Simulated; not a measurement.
The gradient vanishes at this geometry of formaldehyde.

```xyz
4

C     -0.0106     0.0020     0.0001
O      1.1781    -0.2209    -0.0088
H     -0.7570    -0.8138    -0.0082
H     -0.4106     1.0327     0.0170
```
Charge 0, spin multiplicity 1.

Problem. Is this stationary point a minimum or a saddle point for frozen-core CCSD(T)/def2-TZVP, unrestricted? Give the evidence from the Hessian.

Solution. Minimum. Vibrational wavenumbers (cm⁻¹): 1188, 1271, 1536, 1773, 2922, 2993. No other multiplicity that converged ends lower. At this point <S²> of the reference = 0.00.
